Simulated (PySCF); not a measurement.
# How the numerical set-up moves the result for BF

Which parts of the numerical set-up matter for BF? Each run edits the base script.

Method: each script names its method and basis; program: PySCF 2.14.0.

## 1. Starting geometry

BF: 2 atoms, charge 0, spin multiplicity 1.

Bond lengths: B1–F2 1.287 Å.

## 2. Base script

Input file input.py:

```python
from pyscf import gto, scf, cc

mol = gto.M(
    atom='B 0 0 0; F 0 0 1.287',
    basis='crenbl',
    ecp={'B': 'crenbl', 'F': 'crenbl'},
    charge=0,
    spin=0,
    verbose=4,
)
mf = scf.RHF(mol)
mf.kernel()
mycc = cc.CCSD(mf)
mycc.kernel()
mf.dip_moment()
print('orbital energies (hartree):', mf.mo_energy[..., max(0, mol.nelec[1]-3):mol.nelec[0]+3].round(4))
```

Command:

```
> OMP_NUM_THREADS=1 python input.py
```

Its log is not repeated here.

Base result: E(SCF) = -26.555522 Eh, 8 cycles, E(CCSD) − E(SCF) = -0.19918 Eh, μ = 0.27 D (of the SCF density).

The bond length is a typed value, not an optimised one.

## 3. 6-311g** (core potential off)

Run 1 changes basis set: crenbl → 6-311g**; core potential: on → off. The core potential changes with it: totals don't compare.

Changes to input.py since step 2:

```diff
@@ -4,4 +4,3 @@
     atom='B 0 0 0; F 0 0 1.287',
-    basis='crenbl',
-    ecp={'B': 'crenbl', 'F': 'crenbl'},
+    basis='6-311g**',
     charge=0,
```

Command:

```
> OMP_NUM_THREADS=1 python input.py
```

Output, shortened:

```text
[lines on the frontier levels of each cycle are left out]
PySCF version 2.14.0

[INPUT] verbose = 4
[INPUT] num. atoms = 2
[INPUT] num. electrons = 14
[INPUT] charge = 0
[INPUT] spin (= nelec alpha-beta = 2S) = 0
[INPUT] symmetry False subgroup None
[INPUT] Mole.unit = angstrom
[INPUT] Symbol           X                Y                Z      unit          X                Y                Z       unit  Magmom
[INPUT]  1 B      0.000000000000   0.000000000000   0.000000000000 AA    0.000000000000   0.000000000000   0.000000000000 Bohr   0.0
[INPUT]  2 F      0.000000000000   0.000000000000   1.287000000000 AA    0.000000000000   0.000000000000   2.432077522315 Bohr   0.0

nuclear repulsion = 18.5026996825175
number of shells = 16
number of NR pGTOs = 62
number of NR cGTOs = 36
basis = 6-311g**
ecp = {}

******** <class 'pyscf.scf.hf.RHF'> ********
method = RHF
initial guess = minao
damping factor = 0
level_shift factor = 0
DIIS = <class 'pyscf.scf.diis.CDIIS'>
diis_start_cycle = 1
diis_space = 8
diis_damp = 0
SCF conv_tol = 1e-09
SCF conv_tol_grad = None
SCF max_cycles = 50
direct_scf = True
direct_scf_tol = 1e-13
Set gradient conv threshold to 3.16228e-05
Initial guess from minao.
init E= -124.13008425103
cycle= 1 E= -124.098067001464  delta_E= 0.032  |g|= 0.41  |ddm|= 1.09
cycle= 2 E= -124.124298692732  delta_E= -0.0262  |g|= 0.281  |ddm|= 0.434
cycle= 3 E= -124.135345537984  delta_E= -0.011  |g|= 0.0283  |ddm|= 0.116
cycle= 4 E= -124.135708338763  delta_E= -0.000363  |g|= 0.00769  |ddm|= 0.0526
cycle= 5 E= -124.135737063944  delta_E= -2.87e-05  |g|= 0.00172  |ddm|= 0.0154
cycle= 6 E= -124.135738460836  delta_E= -1.4e-06  |g|= 0.000389  |ddm|= 0.00235
cycle= 7 E= -124.135738548756  delta_E= -8.79e-08  |g|= 5.65e-05  |ddm|= 0.000571
cycle= 8 E= -124.135738549772  delta_E= -1.02e-09  |g|= 5.32e-06  |ddm|= 5.67e-05
cycle= 9 E= -124.135738549783  delta_E= -1.1e-11  |g|= 7.61e-07  |ddm|= 8.12e-06
Extra cycle  E= -124.135738549783  delta_E= -2.56e-13  |g|= 2.32e-07  |ddm|= 1.3e-06
converged SCF energy = -124.135738549783

******** <class 'pyscf.cc.ccsd.CCSD'> ********
CC2 = 0
CCSD nocc = 7, nmo = 36
max_cycle = 50
direct = 0
conv_tol = 1e-07
conv_tol_normt = 1e-05
diis_space = 6
diis_start_cycle = 0
diis_start_energy_diff = 1e+09
Init t2, MP2 energy = -124.442530642976  E_corr(MP2) -0.306792093192479
Init E_corr(CCSD) = -0.306792093192498
cycle = 1  E_corr(CCSD) = -0.308400413540251  dE = -0.00160832035  norm(t1,t2) = 0.0635452
cycle = 2  E_corr(CCSD) = -0.318619068278039  dE = -0.0102186547  norm(t1,t2) = 0.025464
cycle = 3  E_corr(CCSD) = -0.31912853545839  dE = -0.00050946718  norm(t1,t2) = 0.0143176
cycle = 4  E_corr(CCSD) = -0.321503239213446  dE = -0.00237470376  norm(t1,t2) = 0.00673748
cycle = 5  E_corr(CCSD) = -0.321450026901115  dE = 5.32123123e-05  norm(t1,t2) = 0.00077196
cycle = 6  E_corr(CCSD) = -0.321398631948158  dE = 5.1394953e-05  norm(t1,t2) = 0.000172077
cycle = 7  E_corr(CCSD) = -0.321401916290836  dE = -3.28434268e-06  norm(t1,t2) = 4.84944e-05
cycle = 8  E_corr(CCSD) = -0.321403814569512  dE = -1.89827868e-06  norm(t1,t2) = 1.04327e-05
cycle = 9  E_corr(CCSD) = -0.321403278814063  dE = 5.35755449e-07  norm(t1,t2) = 3.86233e-06
cycle = 10  E_corr(CCSD) = -0.321403353582211  dE = -7.47681481e-08  norm(t1,t2) = 1.23245e-06
CCSD converged
E(CCSD) = -124.4571419033655  E_corr = -0.3214033535822107
Dipole moment(X, Y, Z, Debye):  0.00000,  0.00000,  0.72696
orbital energies (hartree): [-0.7341 -0.7341 -0.4071  0.0994  0.0994  0.2339]
```

Run time: 0.84 s. Hardware: 1 thread of Intel Xeon 6975P-C, shared host; peak memory 0.13 GiB.

Outcome: E(SCF) = -124.135739 Eh, 9 cycles, E(CCSD) − E(SCF) = -0.32140 Eh, μ = 0.73 D (of the SCF density).

## 4. Cartesian functions on

Run 2 changes Cartesian functions: off → on.

Changes to input.py since step 2:

```diff
@@ -8,2 +8,3 @@
     spin=0,
+    cart=True,
     verbose=4,
```

Command:

```
> OMP_NUM_THREADS=1 python input.py
```

Output:

```text
[... 4 set-up lines left out, the same as in an earlier log ...]
[INPUT] num. electrons = 10
[... 4 set-up lines left out, the same as in an earlier log ...]
[INPUT] Cartesian GTO integrals (6d 10f)
[... 4 set-up lines left out, the same as in an earlier log ...]
nuclear repulsion = 8.63459318517483
[... 1 set-up line left out, the same as in an earlier log ...]
number of NR pGTOs = 32
number of NR cGTOs = 32
basis = crenbl
ecp = {'B': 'crenbl', 'F': 'crenbl'}
[... 17 set-up lines left out, the same as in an earlier log ...]
init E= -19.3847928531854
  HOMO = -0.302316508440185  LUMO = 0.0507675302636841  gap/eV = 9.60791
cycle= 1 E= -26.519396087364  delta_E= -7.13  |g|= 0.545  |ddm|= 1.36
  HOMO = -0.441386452306143  LUMO = 0.0662410676993282  gap/eV = 13.81325
cycle= 2 E= -26.5444987711992  delta_E= -0.0251  |g|= 0.277  |ddm|= 0.365
  HOMO = -0.420352655002659  LUMO = 0.0771512403442697  gap/eV = 13.53777
cycle= 3 E= -26.5549005828374  delta_E= -0.0104  |g|= 0.0623  |ddm|= 0.132
  HOMO = -0.415790112042316  LUMO = 0.0816921119544549  gap/eV = 13.53718
cycle= 4 E= -26.5554994078751  delta_E= -0.000599  |g|= 0.00576  |ddm|= 0.0296
  HOMO = -0.41588595544229  LUMO = 0.0812938362242125  gap/eV = 13.52895
cycle= 5 E= -26.5555206739205  delta_E= -2.13e-05  |g|= 0.00113  |ddm|= 0.0114
  HOMO = -0.415767806259252  LUMO = 0.0812526228420167  gap/eV = 13.52461
cycle= 6 E= -26.5555215915194  delta_E= -9.18e-07  |g|= 0.000275  |ddm|= 0.00273
  HOMO = -0.415783883615149  LUMO = 0.0812409315027535  gap/eV = 13.52473
cycle= 7 E= -26.5555216191015  delta_E= -2.76e-08  |g|= 2.61e-05  |ddm|= 0.00046
  HOMO = -0.415778972783286  LUMO = 0.0812450451148675  gap/eV = 13.52471
cycle= 8 E= -26.5555216193648  delta_E= -2.63e-10  |g|= 2.15e-06  |ddm|= 5.71e-05
  HOMO = -0.415779572876583  LUMO = 0.0812446076947056  gap/eV = 13.52472
Extra cycle  E= -26.5555216193669  delta_E= -2.13e-12  |g|= 7.41e-07  |ddm|= 5.81e-06
converged SCF energy = -26.5555216193669

******** <class 'pyscf.cc.ccsd.CCSD'> ********
CC2 = 0
CCSD nocc = 5, nmo = 32
max_cycle = 50
direct = 0
conv_tol = 1e-07
conv_tol_normt = 1e-05
diis_space = 6
diis_start_cycle = 0
diis_start_energy_diff = 1e+09
Init t2, MP2 energy = -26.7424054832125  E_corr(MP2) -0.186883863845632
Init E_corr(CCSD) = -0.186883863845818
cycle = 1  E_corr(CCSD) = -0.185405611201361  dE = 0.00147825264  norm(t1,t2) = 0.0688767
cycle = 2  E_corr(CCSD) = -0.196113909652415  dE = -0.0107082985  norm(t1,t2) = 0.027524
cycle = 3  E_corr(CCSD) = -0.19675002128985  dE = -0.000636111637  norm(t1,t2) = 0.0146103
cycle = 4  E_corr(CCSD) = -0.199278180795527  dE = -0.00252815951  norm(t1,t2) = 0.00679249
cycle = 5  E_corr(CCSD) = -0.199206084598393  dE = 7.20961971e-05  norm(t1,t2) = 0.000822274
cycle = 6  E_corr(CCSD) = -0.199170553415189  dE = 3.55311832e-05  norm(t1,t2) = 0.0001729
cycle = 7  E_corr(CCSD) = -0.199174463996563  dE = -3.91058137e-06  norm(t1,t2) = 4.93386e-05
cycle = 8  E_corr(CCSD) = -0.199175985901861  dE = -1.5219053e-06  norm(t1,t2) = 1.13395e-05
cycle = 9  E_corr(CCSD) = -0.199175583400009  dE = 4.02501852e-07  norm(t1,t2) = 3.8037e-06
cycle = 10  E_corr(CCSD) = -0.199175666214745  dE = -8.2814736e-08  norm(t1,t2) = 1.49501e-06
CCSD converged
E(CCSD) = -26.75469728558164  E_corr = -0.1991756662147454
Dipole moment(X, Y, Z, Debye):  0.00000,  0.00000,  0.27410
orbital energies (hartree): [-0.7368 -0.7368 -0.4158  0.0812  0.0812  0.157 ]
```

Wall time 0.78 s (1 thread of Intel Xeon 6975P-C, shared host).

This run: E(SCF) = -26.555522 Eh (no change), 8 cycles, E(CCSD) − E(SCF) = -0.19918 Eh, μ = 0.27 D (of the SCF density).

## 5. 6-31+g* (core potential off)

Run 3 changes basis set: crenbl → 6-31+g*; core potential: on → off. The core potential changes with it: totals don't compare.

Changes to input.py since step 2:

```diff
@@ -4,4 +4,3 @@
     atom='B 0 0 0; F 0 0 1.287',
-    basis='crenbl',
-    ecp={'B': 'crenbl', 'F': 'crenbl'},
+    basis='6-31+g*',
     charge=0,
```

Command:

```
> OMP_NUM_THREADS=1 python input.py
```

Output, shortened:

```text
[lines on the frontier levels of each cycle are left out]
[... 17 set-up lines left out, the same as in an earlier log ...]
basis = 6-31+g*
[... 18 set-up lines left out, the same as in an earlier log ...]
init E= -124.103675196047
cycle= 1 E= -124.073888625669  delta_E= 0.0298  |g|= 0.384  |ddm|=  1.1
cycle= 2 E= -124.099070155664  delta_E= -0.0252  |g|= 0.242  |ddm|= 0.385
cycle= 3 E= -124.108514406464  delta_E= -0.00944  |g|= 0.0312  |ddm|= 0.12
cycle= 4 E= -124.108901274599  delta_E= -0.000387  |g|= 0.00678  |ddm|= 0.0508
cycle= 5 E= -124.108928046634  delta_E= -2.68e-05  |g|= 0.00135  |ddm|= 0.0178
cycle= 6 E= -124.108929064133  delta_E= -1.02e-06  |g|= 0.000301  |ddm|= 0.00344
cycle= 7 E= -124.10892911815  delta_E= -5.4e-08  |g|= 3.96e-05  |ddm|= 0.000566
cycle= 8 E= -124.108929118836  delta_E= -6.86e-10  |g|= 4.29e-06  |ddm|= 0.000115
Extra cycle  E= -124.108929118846  delta_E= -9.32e-12  |g|= 1.49e-06  |ddm|= 7.37e-06
converged SCF energy = -124.108929118846

******** <class 'pyscf.cc.ccsd.CCSD'> ********
CC2 = 0
CCSD nocc = 7, nmo = 36
max_cycle = 50
direct = 0
conv_tol = 1e-07
conv_tol_normt = 1e-05
diis_space = 6
diis_start_cycle = 0
diis_start_energy_diff = 1e+09
Init t2, MP2 energy = -124.348211873351  E_corr(MP2) -0.239282754505358
Init E_corr(CCSD) = -0.239282754506211
cycle = 1  E_corr(CCSD) = -0.240691944730809  dE = -0.00140919022  norm(t1,t2) = 0.0660478
cycle = 2  E_corr(CCSD) = -0.250590909277704  dE = -0.00989896455  norm(t1,t2) = 0.0254439
cycle = 3  E_corr(CCSD) = -0.251036406803882  dE = -0.000445497526  norm(t1,t2) = 0.0142707
cycle = 4  E_corr(CCSD) = -0.253576849033058  dE = -0.00254044223  norm(t1,t2) = 0.00672174
cycle = 5  E_corr(CCSD) = -0.253502579923973  dE = 7.42691091e-05  norm(t1,t2) = 0.000812527
cycle = 6  E_corr(CCSD) = -0.253465198701822  dE = 3.73812222e-05  norm(t1,t2) = 0.00026478
cycle = 7  E_corr(CCSD) = -0.253470424041788  dE = -5.22533997e-06  norm(t1,t2) = 6.83156e-05
cycle = 8  E_corr(CCSD) = -0.253470731548784  dE = -3.07506996e-07  norm(t1,t2) = 1.9243e-05
cycle = 9  E_corr(CCSD) = -0.2534711394986  dE = -4.07949816e-07  norm(t1,t2) = 7.86212e-06
cycle = 10  E_corr(CCSD) = -0.25347078574968  dE = 3.5374892e-07  norm(t1,t2) = 2.29104e-06
cycle = 11  E_corr(CCSD) = -0.253470924769744  dE = -1.39020064e-07  norm(t1,t2) = 9.8001e-07
cycle = 12  E_corr(CCSD) = -0.253470899195935  dE = 2.55738091e-08  norm(t1,t2) = 2.53431e-07
CCSD converged
E(CCSD) = -124.3624000180416  E_corr = -0.2534708991959352
Dipole moment(X, Y, Z, Debye):  0.00000, -0.00000,  0.69471
orbital energies (hartree): [-0.7378 -0.7378 -0.4073  0.0526  0.0526  0.0702]
```

Run time: 0.92 s. Hardware: 1 thread of Intel Xeon 6975P-C, shared host.

This run: E(SCF) = -124.108929 Eh, 8 cycles, E(CCSD) − E(SCF) = -0.25347 Eh, μ = 0.69 D (of the SCF density).

## 6. Jorge-dzp-dkh (core potential off, X2C on)

Run 4 changes basis set: crenbl → jorge-dzp-dkh; core potential: on → off; spin-free X2C: off → on. The core potential changes with it: totals don't compare.

Changes to input.py since step 2:

```diff
@@ -4,4 +4,3 @@
     atom='B 0 0 0; F 0 0 1.287',
-    basis='crenbl',
-    ecp={'B': 'crenbl', 'F': 'crenbl'},
+    basis='jorge-dzp-dkh',
     charge=0,
@@ -11,2 +10,3 @@
 mf = scf.RHF(mol)
+mf = mf.sfx2c1e()
 mf.kernel()
```

Command:

```
> OMP_NUM_THREADS=1 python input.py
```

Output, shortened:

```text
[lines on the frontier levels of each cycle are left out]
[... 14 set-up lines left out, the same as in an earlier log ...]
number of shells = 14
number of NR pGTOs = 58
number of NR cGTOs = 30
basis = jorge-dzp-dkh
[... 2 set-up lines left out, the same as in an earlier log ...]
******** <class 'pyscf.x2c.sfx2c1e.sfX2C1eRHF'> ********
method = sfX2C1eRHF
[... 13 set-up lines left out, the same as in an earlier log ...]
******** <class 'pyscf.x2c.sfx2c1e.SpinFreeX2CHelper'> ********
approx = 1e
xuncontract = 1
[... 2 set-up lines left out, the same as in an earlier log ...]
init E= -124.227791273288
cycle= 1 E= -124.183086291309  delta_E= 0.0447  |g|= 0.418  |ddm|= 1.34
cycle= 2 E= -124.210695269789  delta_E= -0.0276  |g|= 0.279  |ddm|= 0.573
cycle= 3 E= -124.223401144817  delta_E= -0.0127  |g|= 0.0276  |ddm|= 0.162
cycle= 4 E= -124.223759905434  delta_E= -0.000359  |g|= 0.00665  |ddm|= 0.0571
cycle= 5 E= -124.22378399965  delta_E= -2.41e-05  |g|= 0.00152  |ddm|= 0.0163
cycle= 6 E= -124.223785174727  delta_E= -1.18e-06  |g|= 0.000342  |ddm|= 0.00269
cycle= 7 E= -124.223785242798  delta_E= -6.81e-08  |g|= 3.87e-05  |ddm|= 0.000684
cycle= 8 E= -124.223785243406  delta_E= -6.09e-10  |g|= 4.84e-06  |ddm|= 5.87e-05
Extra cycle  E= -124.223785243416  delta_E= -9.69e-12  |g|= 1.6e-06  |ddm|= 7.59e-06
converged SCF energy = -124.223785243416

******** <class 'pyscf.cc.ccsd.CCSD'> ********
CC2 = 0
CCSD nocc = 7, nmo = 30
max_cycle = 50
direct = 0
conv_tol = 1e-07
conv_tol_normt = 1e-05
diis_space = 6
diis_start_cycle = 0
diis_start_energy_diff = 1e+09
Init t2, MP2 energy = -124.494927194491  E_corr(MP2) -0.27114195107514
Init E_corr(CCSD) = -0.271141951075964
cycle = 1  E_corr(CCSD) = -0.276281876089759  dE = -0.00513992501  norm(t1,t2) = 0.066242
cycle = 2  E_corr(CCSD) = -0.286106556375739  dE = -0.00982468029  norm(t1,t2) = 0.0259855
cycle = 3  E_corr(CCSD) = -0.286748652126904  dE = -0.000642095751  norm(t1,t2) = 0.0145792
cycle = 4  E_corr(CCSD) = -0.289251294071648  dE = -0.00250264194  norm(t1,t2) = 0.00678027
cycle = 5  E_corr(CCSD) = -0.289132231703448  dE = 0.000119062368  norm(t1,t2) = 0.000775905
cycle = 6  E_corr(CCSD) = -0.289108825825928  dE = 2.34058775e-05  norm(t1,t2) = 0.000185744
cycle = 7  E_corr(CCSD) = -0.289113723004831  dE = -4.8971789e-06  norm(t1,t2) = 5.21701e-05
cycle = 8  E_corr(CCSD) = -0.289113596630404  dE = 1.26374427e-07  norm(t1,t2) = 1.03899e-05
cycle = 9  E_corr(CCSD) = -0.28911360922274  dE = -1.25923356e-08  norm(t1,t2) = 3.62104e-06
CCSD converged
E(CCSD) = -124.5128988526388  E_corr = -0.2891136092227395
Dipole moment(X, Y, Z, Debye): -0.00000,  0.00000,  0.71349
orbital energies (hartree): [-0.7343 -0.7343 -0.4067  0.092   0.092   0.2152]
```

It took 0.81 s on 1 thread of Intel Xeon 6975P-C, shared host.

This run: E(SCF) = -124.223785 Eh, 8 cycles, E(CCSD) − E(SCF) = -0.28911 Eh, μ = 0.71 D (of the SCF density).

## 7. Sto-3g (core potential off)

Run 5 changes basis set: crenbl → sto-3g; core potential: on → off. The core potential changes with it: totals don't compare.

Changes to input.py since step 2:

```diff
@@ -4,4 +4,3 @@
     atom='B 0 0 0; F 0 0 1.287',
-    basis='crenbl',
-    ecp={'B': 'crenbl', 'F': 'crenbl'},
+    basis='sto-3g',
     charge=0,
```

Command:

```
> OMP_NUM_THREADS=1 python input.py
```

Output, shortened:

```text
[lines on the frontier levels of each cycle are left out]
[... 14 set-up lines left out, the same as in an earlier log ...]
number of shells = 6
number of NR pGTOs = 30
number of NR cGTOs = 10
basis = sto-3g
[... 18 set-up lines left out, the same as in an earlier log ...]
init E= -122.304104131103
cycle= 1 E= -122.309625336606  delta_E= -0.00552  |g|= 0.328  |ddm|= 1.48
cycle= 2 E= -122.347794401587  delta_E= -0.0382  |g|= 0.143  |ddm|= 0.652
cycle= 3 E= -122.354195856318  delta_E= -0.0064  |g|= 0.015  |ddm|= 0.152
cycle= 4 E= -122.354348528132  delta_E= -0.000153  |g|= 0.00285  |ddm|= 0.0452
cycle= 5 E= -122.354354580447  delta_E= -6.05e-06  |g|= 0.000492  |ddm|= 0.00877
cycle= 6 E= -122.354354675692  delta_E= -9.52e-08  |g|= 6.45e-05  |ddm|= 0.00082
cycle= 7 E= -122.354354678182  delta_E= -2.49e-09  |g|= 2.93e-06  |ddm|= 0.000166
cycle= 8 E= -122.354354678185  delta_E= -2.59e-12  |g|= 1.14e-07  |ddm|= 5.2e-06
Extra cycle  E= -122.354354678185  delta_E=    0  |g|= 5.88e-08  |ddm|= 1.88e-07
converged SCF energy = -122.354354678185

******** <class 'pyscf.cc.ccsd.CCSD'> ********
CC2 = 0
CCSD nocc = 7, nmo = 10
max_cycle = 50
direct = 0
conv_tol = 1e-07
conv_tol_normt = 1e-05
diis_space = 6
diis_start_cycle = 0
diis_start_energy_diff = 1e+09
Init t2, MP2 energy = -122.417341272522  E_corr(MP2) -0.0629865943368758
Init E_corr(CCSD) = -0.0629865943368771
cycle = 1  E_corr(CCSD) = -0.0666890291464474  dE = -0.00370243481  norm(t1,t2) = 0.0774835
cycle = 2  E_corr(CCSD) = -0.0759732398597603  dE = -0.00928421071  norm(t1,t2) = 0.031089
cycle = 3  E_corr(CCSD) = -0.0764909381941119  dE = -0.000517698334  norm(t1,t2) = 0.0165025
cycle = 4  E_corr(CCSD) = -0.0791798616088467  dE = -0.00268892341  norm(t1,t2) = 0.0077
cycle = 5  E_corr(CCSD) = -0.0791082392384488  dE = 7.16223704e-05  norm(t1,t2) = 0.000806963
cycle = 6  E_corr(CCSD) = -0.0791261731243801  dE = -1.79338859e-05  norm(t1,t2) = 0.000157541
cycle = 7  E_corr(CCSD) = -0.0791140349048644  dE = 1.21382195e-05  norm(t1,t2) = 3.49419e-05
cycle = 8  E_corr(CCSD) = -0.0791157534761539  dE = -1.71857129e-06  norm(t1,t2) = 6.46867e-06
cycle = 9  E_corr(CCSD) = -0.0791157571940435  dE = -3.71788962e-09  norm(t1,t2) = 7.42962e-07
CCSD converged
E(CCSD) = -122.4334704353787  E_corr = -0.07911575719404353
Dipole moment(X, Y, Z, Debye): -0.00000,  0.00000,  1.00824
orbital energies (hartree): [-0.5604 -0.5604 -0.2815  0.3217  0.3217  0.7632]
```

It took 0.67 s on 1 thread of Intel Xeon 6975P-C, shared host.

Result: E(SCF) = -122.354355 Eh, 8 cycles, E(CCSD) − E(SCF) = -0.07912 Eh, μ = 1.01 D (of the SCF density).

## 8. Density fitting cc-pvdz-jkfit

Run 6 changes density fitting: none → cc-pvdz-jkfit.

Changes to input.py since step 2:

```diff
@@ -11,2 +11,3 @@
 mf = scf.RHF(mol)
+mf = mf.density_fit(auxbasis='cc-pvdz-jkfit')
 mf.kernel()
```

Command:

```
> OMP_NUM_THREADS=1 python input.py
```

Output, shortened:

```text
[lines on the frontier levels of each cycle are left out]
[... 20 set-up lines left out, the same as in an earlier log ...]
******** <class 'pyscf.df.df_jk.DFRHF'> ********
method = DFRHF
[... 10 set-up lines left out, the same as in an earlier log ...]
direct_scf = False
[... 2 set-up lines left out, the same as in an earlier log ...]
******** <class 'pyscf.df.df.DF'> ********
auxbasis = cc-pvdz-jkfit
init E= -19.384755953818
cycle= 1 E= -26.5193698500384  delta_E= -7.13  |g|= 0.545  |ddm|= 1.36
cycle= 2 E= -26.5444713170232  delta_E= -0.0251  |g|= 0.277  |ddm|= 0.365
cycle= 3 E= -26.5548716290355  delta_E= -0.0104  |g|= 0.0623  |ddm|= 0.132
cycle= 4 E= -26.5554706115607  delta_E= -0.000599  |g|= 0.00577  |ddm|= 0.0296
cycle= 5 E= -26.5554919122528  delta_E= -2.13e-05  |g|= 0.00113  |ddm|= 0.0114
cycle= 6 E= -26.5554928325981  delta_E= -9.2e-07  |g|= 0.000275  |ddm|= 0.00273
cycle= 7 E= -26.5554928601646  delta_E= -2.76e-08  |g|= 2.61e-05  |ddm|= 0.000459
cycle= 8 E= -26.5554928604275  delta_E= -2.63e-10  |g|= 2.16e-06  |ddm|= 5.7e-05
Extra cycle  E= -26.5554928604297  delta_E= -2.16e-12  |g|= 7.42e-07  |ddm|= 5.81e-06
converged SCF energy = -26.5554928604297

******** <class 'pyscf.cc.dfccsd.RCCSD'> ********
CC2 = 0
CCSD nocc = 5, nmo = 32
max_cycle = 50
direct = 0
conv_tol = 1e-07
conv_tol_normt = 1e-05
diis_space = 6
diis_start_cycle = 0
diis_start_energy_diff = 1e+09
Init t2, MP2 energy = -26.742325372269  E_corr(MP2) -0.186832511839258
Init E_corr(RCCSD) = -0.186832511839444
cycle = 1  E_corr(RCCSD) = -0.185381804888665  dE = 0.00145070695  norm(t1,t2) = 0.0689055
cycle = 2  E_corr(RCCSD) = -0.196093753021549  dE = -0.0107119481  norm(t1,t2) = 0.0275165
cycle = 3  E_corr(RCCSD) = -0.196734403265863  dE = -0.000640650244  norm(t1,t2) = 0.01461
cycle = 4  E_corr(RCCSD) = -0.199261702315193  dE = -0.00252729905  norm(t1,t2) = 0.00678554
cycle = 5  E_corr(RCCSD) = -0.199190081877858  dE = 7.16204373e-05  norm(t1,t2) = 0.000823513
cycle = 6  E_corr(RCCSD) = -0.199154535870878  dE = 3.5546007e-05  norm(t1,t2) = 0.000172925
cycle = 7  E_corr(RCCSD) = -0.19915846970418  dE = -3.9338333e-06  norm(t1,t2) = 4.93069e-05
cycle = 8  E_corr(RCCSD) = -0.199159972059727  dE = -1.50235555e-06  norm(t1,t2) = 1.12936e-05
cycle = 9  E_corr(RCCSD) = -0.199159571437582  dE = 4.00622145e-07  norm(t1,t2) = 3.79977e-06
cycle = 10  E_corr(RCCSD) = -0.199159655610581  dE = -8.41729989e-08  norm(t1,t2) = 1.48861e-06
RCCSD converged
E(RCCSD) = -26.75465251604029  E_corr = -0.1991596556105811
Dipole moment(X, Y, Z, Debye): -0.00000,  0.00000,  0.27353
orbital energies (hartree): [-0.7367 -0.7367 -0.4158  0.0813  0.0813  0.1571]
```

Wall time 0.93 s (1 thread of Intel Xeon 6975P-C, shared host).

Result: E(SCF) = -26.555493 Eh (+0.0008 eV from the base), 8 cycles, E(CCSD) − E(SCF) = -0.19916 Eh, μ = 0.27 D (of the SCF density).

## 9. Comparison

| run | E(SCF) (hartree) | from base (eV) | cycles | gap (eV) | SCF dipole (D) | functions | after the SCF |
| --- | --- | --- | --- | --- | --- | --- | --- |
| base | -26.555522 | 0 | 8 | 13.52 | 0.27 | 32 | CCSD correlation -5.420 eV |
| 6-311g** (core potential off) | -124.135739 | not comparable | 9 | 13.78 | 0.73 | 36 | CCSD correlation -8.746 eV |
| Cartesian functions on | -26.555522 | 0.0000 | 8 | 13.52 | 0.27 | 32 | CCSD correlation -5.420 eV |
| 6-31+g* (core potential off) | -124.108929 | not comparable | 8 | 12.51 | 0.69 | 36 | CCSD correlation -6.897 eV |
| jorge-dzp-dkh (core potential off, X2C on) | -124.223785 | not comparable | 8 | 13.57 | 0.71 | 30 | CCSD correlation -7.867 eV |
| sto-3g (core potential off) | -122.354355 | not comparable | 8 | 16.41 | 1.01 | 10 | CCSD correlation -2.153 eV |
| density fitting cc-pvdz-jkfit | -26.555493 | +0.0008 | 8 | 13.53 | 0.27 | 32 | CCSD correlation -5.419 eV |

Wall time on 1 thread of Intel Xeon 6975P-C, shared host, start-up included: base 0.68 s; 6-311g** (core potential off) 0.84 s; Cartesian functions on 0.78 s; 6-31+g* (core potential off) 0.92 s; jorge-dzp-dkh (core potential off, X2C on) 0.81 s; sto-3g (core potential off) 0.67 s; density fitting cc-pvdz-jkfit 0.93 s.

No change of the SCF energy comes from Cartesian functions on. The basis has no d shells, so the Cartesian switch can't act.
